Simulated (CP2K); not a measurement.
# BSiH4 (SMILES B[SiH2]) at PM6

Aim: the energy difference between two shapes of BSiH4 at PM6, from 2 runs. 

The calculation is run with CP2K 2026.2.

2 further runs of the same task are left out: 2 set aside as unsound or not needed.

## Step 1: The structure to begin with

BSiH4: 6 atoms, total charge 0, spin state doublet. SMILES: `B[SiH2]`. Geometry: relaxed at GFN2-xTB.

Bond lengths: B1–Si2 1.878 Å, B1–H3 1.177 Å, B1–H4 1.178 Å, Si2–H5 1.473 Å, Si2–H6 1.473 Å. Angles: B1–Si2–H5 129.0°, B1–Si2–H6 128.8°, Si2–B1–H3 121.3°, Si2–B1–H4 121.3°, H5–Si2–H6 102.3°, H3–B1–H4 117.5°.

## Step 2: A single-point energy at PM6

The input, molecule.pdb:

```
HETATM    1 B    MOL A   1      -0.004  -1.037   0.115  1.00  0.00           B
HETATM    2 Si   MOL A   1       0.004   0.830  -0.092  1.00  0.00          SI
HETATM    3 H    MOL A   1      -0.731  -1.564   0.876  1.00  0.00           H
HETATM    4 H    MOL A   1       0.717  -1.725  -0.513  1.00  0.00           H
HETATM    5 H    MOL A   1       0.828   1.659  -0.988  1.00  0.00           H
HETATM    6 H    MOL A   1      -0.815   1.838   0.602  1.00  0.00           H
END
```

The input, gas.inp:

```
&FORCE_EVAL
 METHOD Quickstep
 &DFT
  MULTIPLICITY 2
  UNRESTRICTED_KOHN_SHAM T
  # Quickstep
  &QS
   METHOD PM6
   EPS_DEFAULT 1.0E-10
   &SE
    &COULOMB
     CUTOFF [angstrom] 50
     RC_RANGE [angstrom] 0
    &END
    &EXCHANGE
     CUTOFF [angstrom] 50
     RC_RANGE [angstrom] 0
    &END
   &END
  &END
  # cluster boundary conditions
  &POISSON
   PERIODIC NONE
   POISSON_SOLVER ANALYTIC
  &END
  &SCF
   SCF_GUESS ATOMIC
   EPS_SCF 1.0E-07
   MAX_SCF 150
   ADDED_MOS 8
   &DIAGONALIZATION
    ALGORITHM STANDARD
   &END
   &MIXING
    METHOD DIRECT_P_MIXING
    ALPHA 0.4
   &END
  &END
  &PRINT
   &MOMENTS
    PERIODIC F
    REFERENCE COM
    MAX_MOMENT 1
   &END
   &MO ON
    ENERGIES T
    OCCUPATION_NUMBERS T
    NDIGITS 6
    &EACH
     QS_SCF 0
    &END
    ADD_LAST NUMERIC
   &END
   &HIRSHFELD OFF
   &END
  &END
 &END
 # atoms, cell and kinds
 &SUBSYS
  # vacuum box
  &CELL
   ABC 11.6 13.6 11.9
   PERIODIC NONE
  &END
  &TOPOLOGY
   COORD_FILE_NAME molecule.pdb
   COORD_FILE_FORMAT PDB
   CONN_FILE_FORMAT OFF
   &CENTER_COORDINATES
   &END
  &END
 &END
&END

&GLOBAL
 PROJECT gas
 RUN_TYPE ENERGY
 PRINT_LEVEL MEDIUM
&END
```

Command:

```bash
$ OMP_NUM_THREADS=1 cp2k.psmp -i gas.inp -o gas.out
```

What it wrote:

```text
CP2K| version string:                                       CP2K version 2026.2
 CP2K| Input file name                                                   gas.inp

 GLOBAL| Basis set file name                                           BASIS_SET
 GLOBAL| Potential file name                                           POTENTIAL
 GLOBAL| Coordinate file name                                       molecule.pdb
 GLOBAL| Method name                                                        CP2K
 GLOBAL| Project name                                                        gas
 GLOBAL| Run type                                                         ENERGY
 GLOBAL| FFT library                                                       FFTW3
 GLOBAL| Diagonalization library                                       ScaLAPACK
 GLOBAL| Global print level                                               MEDIUM
 GLOBAL| Total number of message passing processes                             1
 GLOBAL| Number of threads for this process                                    1
 GLOBAL| CPU model name                                                  UNKNOWN

 CELL| Volume [angstrom^3]:                                          1877.344000
 CELL| Vector a [angstrom]:      11.600     0.000     0.000   |a| =    11.600000
 CELL| Vector b [angstrom]:       0.000    13.600     0.000   |b| =    13.600000
 CELL| Vector c [angstrom]:       0.000     0.000    11.900   |c| =    11.900000
 CELL| Angle (b,c), alpha [degree]:                                    90.000000
 CELL| Angle (a,c), beta  [degree]:                                    90.000000
 CELL| Angle (a,b), gamma [degree]:                                    90.000000
 CELL| Numerically orthorhombic:                                             YES
 CELL| Periodicity                                                          NONE

                                   2008 - 2015

 SEMIEMPIRICAL|                             Coulomb Integral cutoff/taper values
 SEMIEMPIRICAL| Cutoff [a.u.]                                             94.486
 SEMIEMPIRICAL| Taper  [a.u.]                                             94.486
 SEMIEMPIRICAL| Range  [a.u.]                                              0.000

 SEMIEMPIRICAL|                            Exchange Integral cutoff/taper values
 SEMIEMPIRICAL| Cutoff [a.u.]                                             94.486
 SEMIEMPIRICAL| Taper  [a.u.]                                             94.486
 SEMIEMPIRICAL| Range  [a.u.]                                              0.000

 ATOMIC KIND INFORMATION

  1. Atomic kind: B                                     Number of atoms:       1

     Orbital Basis Set                                              Boron_STO-6G

       Number of orbital shell sets:                                           2
       Number of orbital shells:                                               2
       Number of primitive Cartesian functions:                               12
       Number of Cartesian basis functions:                                    4
       Number of spherical basis functions:                                    4
       Norm type:                                                              2

     AE Potential information for                                          Boron
       Gaussian exponent of the core charge distribution:               2.974420
       Electronic configuration (s p d ...):                       2   1   0   0

  2. Atomic kind: SI                                    Number of atoms:       1

     Orbital Basis Set                                            Silicon_STO-6G

       Number of orbital shell sets:                                           3
       Number of orbital shells:                                               3
       Number of primitive Cartesian functions:                               18
       Number of Cartesian basis functions:                                   10
       Number of spherical basis functions:                                    9
       Norm type:                                                              2

     AE Potential information for                                        Silicon
       Gaussian exponent of the core charge distribution:               1.623245
       Electronic configuration (s p d ...):                       2   2   0   0

  3. Atomic kind: H                                     Number of atoms:       4

     Orbital Basis Set                                           Hydrogen_STO-6G

       Number of orbital shell sets:                                           1
       Number of orbital shells:                                               1
       Number of primitive Cartesian functions:                                6
       Number of Cartesian basis functions:                                    1
       Number of spherical basis functions:                                    1
       Norm type:                                                              2

     AE Potential information for                                       Hydrogen
       Gaussian exponent of the core charge distribution:              12.500000
       Electronic configuration (s p d ...):                       1   0   0   0

 MOLECULE KIND INFORMATION

 All atoms are their own molecule, skipping detailed information

 TOTAL NUMBERS AND MAXIMUM NUMBERS

  Total number of            - Atomic kinds:                                   3
                             - Atoms:                                          6
                             - Shell sets:                                     9
                             - Shells:                                         9
                             - Primitive Cartesian functions:                 54
                             - Cartesian basis functions:                     18
                             - Spherical basis functions:                     17

  Maximum angular momentum of the orbital basis functions:                     2

 MODULE QUICKSTEP: ATOMIC COORDINATES IN ANGSTROM

   Atom Kind Element         X             Y             Z       Z(eff)     Mass
      1    1 B     5      5.789500      5.706500      6.121000   3.0000  10.8110
      2    2 SI   14      5.797500      7.573500      5.914000   4.0000  28.0855
      3    3 H     1      5.062500      5.179500      6.882000   1.0000   1.0079
      4    3 H     1      6.510500      5.018500      5.493000   1.0000   1.0079
      5    3 H     1      6.621500      8.402500      5.018000   1.0000   1.0079
      6    3 H     1      4.978500      8.581500      6.608000   1.0000   1.0079

 SCF PARAMETERS         Density guess:                                    ATOMIC
                        --------------------------------------------------------
                        max_scf:                                             150
                        max_scf_history:                                       0
                        max_diis:                                              4
                        --------------------------------------------------------
                        eps_scf:                                        1.00E-07
                        eps_scf_history:                                0.00E+00
                        eps_diis:                                       1.00E-01
                        eps_eigval:                                     1.00E-05
                        --------------------------------------------------------
                        level_shift [a.u.]:                             0.000000
                        added MOs                                         8    8
                        --------------------------------------------------------
                        Mixing method:                           DIRECT_P_MIXING
                        --------------------------------------------------------
                        No outer SCF

 PW_GRID| Information for grid number                                          1
 PW_GRID| Cutoff [a.u.]                                                      1.0
 PW_GRID| spherical cutoff:                                                   NO
 PW_GRID|   Bounds   1             -4       4                Points:           9
 PW_GRID|   Bounds   2             -6       5                Points:          12
 PW_GRID|   Bounds   3             -6       5                Points:          12
 PW_GRID| Volume element (a.u.^3)   9.775         Volume (a.u.^3)     12668.9454
 PW_GRID| Grid span                                                    FULLSPACE

 POISSON| Solver                                                        ANALYTIC
 POISSON| Periodicity                                                       NONE

 Extrapolation method: initial_guess

 Spin 1

 Number of electrons:                                                          6
 Number of occupied orbitals:                                                  6
 Number of molecular orbitals:                                                14

 Spin 2

 Number of electrons:                                                          5
 Number of occupied orbitals:                                                  5
 Number of molecular orbitals:                                                13

 Number of orbital functions:                                                 17
 Number of independent orbital functions:                                     17

 SCF WAVEFUNCTION OPTIMIZATION

  Step     Update method      Time    Convergence         Total energy    Change
  ------------------------------------------------------------------------------
     1 P_Mix/Diag. 0.40E+00    0.0     0.29980300        -3.9900702591 -3.99E+00
     2 P_Mix/Diag. 0.40E+00    0.0     0.17818998        -4.7942257936 -8.04E-01
     3 P_Mix/Diag. 0.40E+00    0.0     0.10915788        -5.4112039714 -6.17E-01
     4 P_Mix/Diag. 0.40E+00    0.0     0.06798092        -5.8318382838 -4.21E-01
     5 DIIS/Diag.  0.46E-02    0.0     0.08706000        -6.1033930699 -2.72E-01
     6 DIIS/Diag.  0.38E-02    0.0     0.03027269        -6.5454854818 -4.42E-01
     7 DIIS/Diag.  0.34E-02    0.0     0.02036101        -6.5449892844  4.96E-04
     8 DIIS/Diag.  0.35E-02    0.0     0.04745054        -6.5439469883  1.04E-03
     9 DIIS/Diag.  0.12E-01    0.0     0.11134997        -6.5369735616  6.97E-03
    10 P_Mix/Diag. 0.40E+00    0.0     0.00389763        -6.5459956211 -9.02E-03
    11 DIIS/Diag.  0.23E-03    0.0     0.00458428        -6.5460069828 -1.14E-05
    12 DIIS/Diag.  0.50E-03    0.0     0.00331849        -6.5460494884 -4.25E-05
    13 DIIS/Diag.  0.62E-03    0.0     0.00141098        -6.5460257749  2.37E-05
    14 DIIS/Diag.  0.56E-03    0.0     0.00050505        -6.5460363229 -1.05E-05
    15 DIIS/Diag.  0.58E-03    0.0     0.01666073        -6.5460326282  3.69E-06
    16 DIIS/Diag.  0.18E-04    0.0     0.00005225        -6.5460942252 -6.16E-05
    17 DIIS/Diag.  0.12E-04    0.0     0.00008065        -6.5460942340 -8.74E-09
    18 DIIS/Diag.  0.45E-05    0.0     0.00005100        -6.5460942400 -6.05E-09
    19 DIIS/Diag.  0.11E-05    0.0     0.00000670        -6.5460942419 -1.88E-09
    20 DIIS/Diag.  0.33E-06    0.0     0.00000223        -6.5460942420 -4.94E-11
    21 DIIS/Diag.  0.13E-06    0.0     0.00000039        -6.5460942420 -6.38E-12
    22 DIIS/Diag.  0.11E-06    0.0     0.00000028        -6.5460942420 -7.98E-13
    23 DIIS/Diag.  0.11E-06    0.0     0.00000038        -6.5460942420 -3.98E-13
    24 DIIS/Diag.  0.86E-07    0.0     0.00000019        -6.5460942420 -5.88E-13
    25 DIIS/Diag.  0.80E-07    0.0     0.00000019        -6.5460942420  2.31E-14
    26 DIIS/Diag.  0.71E-07    0.0     0.00000016        -6.5460942420 -2.32E-13
    27 DIIS/Diag.  0.64E-07    0.0     0.00000015        -6.5460942420 -1.70E-13
    28 DIIS/Diag.  0.57E-07    0.0     0.00000011        -6.5460942420 -1.31E-13
    29 DIIS/Diag.  0.53E-07    0.0     0.00000012        -6.5460942420 -8.88E-14
    30 DIIS/Diag.  0.49E-07    0.0     0.00000011        -6.5460942420 -8.97E-14
    31 DIIS/Diag.  0.45E-07    0.0     0.00000010        -6.5460942420 -6.75E-14

  *** SCF run converged in    31 steps ***

  Core-core repulsion energy [eV]:                            258.14035900873489
  Core Hamiltonian energy [eV]:                              -245.65732010483848
  Two-electron integral energy [eV]:                         -381.22264416682111
  Electronic energy [eV]:                                    -436.26864218824903

  Total energy [eV]:                                         -178.12828317951411

  Atomic reference energy [eV]:                               182.57495238545638
  Heat of formation [kcal/mol]:                               102.54263604069801

 MO| ALPHA EIGENVALUES AND OCCUPATION NUMBERS
 MO|
 MO|  Index      Eigenvalue [a.u.]        Eigenvalue [eV]             Occupation
 MO|      1              -0.713827             -19.424217               1.000000
 MO|      2              -0.609145             -16.575668               1.000000
 MO|      3              -0.454650             -12.371661               1.000000
 MO|      4              -0.414987             -11.292366               1.000000
 MO|      5              -0.369291             -10.048913               1.000000
 MO|      6              -0.272046              -7.402750               1.000000
 MO|      7              -0.028570              -0.777416               0.000000
 MO|      8              -0.020992              -0.571224               0.000000
 MO|      9               0.029138               0.792882               0.000000
 MO|     10               0.030582               0.832182               0.000000
 MO|     11               0.051682               1.406351               0.000000
 MO|     12               0.071994               1.959066               0.000000
 MO|     13               0.089172               2.426504               0.000000
 MO|     14               0.132241               3.598455               0.000000
 MO| Sum:                                                               6.000000
 MO| E(Fermi):           -0.272046 a.u.         -7.402750 eV
 MO| Band gap:            0.243477 a.u.          6.625334 eV

 MO| BETA EIGENVALUES AND OCCUPATION NUMBERS
 MO|
 MO|  Index      Eigenvalue [a.u.]        Eigenvalue [eV]             Occupation
 MO|      1              -0.691644             -18.820577               1.000000
 MO|      2              -0.600555             -16.341923               1.000000
 MO|      3              -0.453898             -12.351197               1.000000
 MO|      4              -0.414714             -11.284932               1.000000
 MO|      5              -0.360845              -9.819101               1.000000
 MO|      6              -0.073926              -2.011627               0.000000
 MO|      7              -0.013229              -0.359990               0.000000
 MO|      8               0.002739               0.074533               0.000000
 MO|      9               0.032550               0.885733               0.000000
 MO|     10               0.035701               0.971481               0.000000
 MO|     11               0.059532               1.619957               0.000000
 MO|     12               0.081502               2.217769               0.000000
 MO|     13               0.094214               2.563683               0.000000
 MO| Sum:                                                               5.000000
 MO| E(Fermi):           -0.360845 a.u.         -9.819101 eV
 MO| Band gap:            0.286919 a.u.          7.807474 eV

 POPULATION ANALYSIS

 # Atom  Element  Kind  Atomic population (alpha,beta)   Net charge  Spin moment
      1     B        1           1.903643     1.474913    -0.378556     0.428731
      2     SI       2           2.227989     1.574077     0.197935     0.653912
      3     H        3           0.438869     0.462652     0.098480    -0.023783
      4     H        3           0.438889     0.462707     0.098404    -0.023818
      5     H        3           0.495312     0.512842    -0.008154    -0.017530
      6     H        3           0.495298     0.512810    -0.008108    -0.017512
 # Total charge and spin         6.000000     5.000000     0.000000

 SE_DIPOLE| Dipole type                                             non-periodic
 SE_DIPOLE| Moment [a.u.]          -0.00370981      -0.62601258       0.06993560
 SE_DIPOLE| Moment [Debye]         -0.00942939      -1.59116512       0.17775855
 SE_DIPOLE| Derivative [a.u.]       0.00000000       0.00000000       0.00000000

 ENERGY| Total FORCE_EVAL ( QS ) energy [hartree]             -6.546094241972776

 MEMORY| Estimated peak process memory [MiB]                                 138

 -------------------------------------------------------------------------------
 ----                             MULTIGRID INFO                            ----
 -------------------------------------------------------------------------------
 total grid count     :          1332              cutoff [a.u.]            1.00

 -------------------------------------------------------------------------------
 -                                                                             -
 -                                T I M I N G                                  -
 -                                                                             -
 -------------------------------------------------------------------------------
 SUBROUTINE                       CALLS  ASD         SELF TIME        TOTAL TIME
                                MAXIMUM       AVERAGE  MAXIMUM  AVERAGE  MAXIMUM
 CP2K                                 1  1.0    0.003    0.003    0.077    0.077
 qs_energies                          1  2.0    0.000    0.000    0.069    0.069
 scf_env_do_scf                       1  3.0    0.000    0.000    0.068    0.068
 scf_env_do_scf_inner_loop           31  4.0    0.001    0.001    0.068    0.068
 qs_scf_new_mos                      31  5.0    0.000    0.000    0.050    0.050
 calculate_dm_sparse                 62  6.0    0.000    0.000    0.033    0.033
 cp_dbcsr_plus_fm_fm_t               62  7.0    0.000    0.000    0.033    0.033
 dbcsr_multiply_generic              62  8.0    0.001    0.001    0.025    0.025
 qs_ks_update_qs_env                 31  5.0    0.000    0.000    0.014    0.014
 rebuild_ks_matrix                   31  6.0    0.000    0.000    0.014    0.014
 build_se_fock_matrix                31  7.0    0.000    0.000    0.013    0.013
 make_m2s                           124  9.0    0.001    0.001    0.013    0.013
 build_fock_matrix_coulomb           31  8.0    0.002    0.002    0.011    0.011
 dbcsr_finalize                    1073 10.3    0.003    0.003    0.009    0.009
 dbcsr_complete_redistribute        186  8.3    0.003    0.003    0.007    0.007
 -------------------------------------------------------------------------------

 -------------------------------------------------------------------------------
```

Run time: 0.32 s. Hardware: 1 thread of Arm Neoverse V1, shared host.

(Part 1 of 2 ends here.)
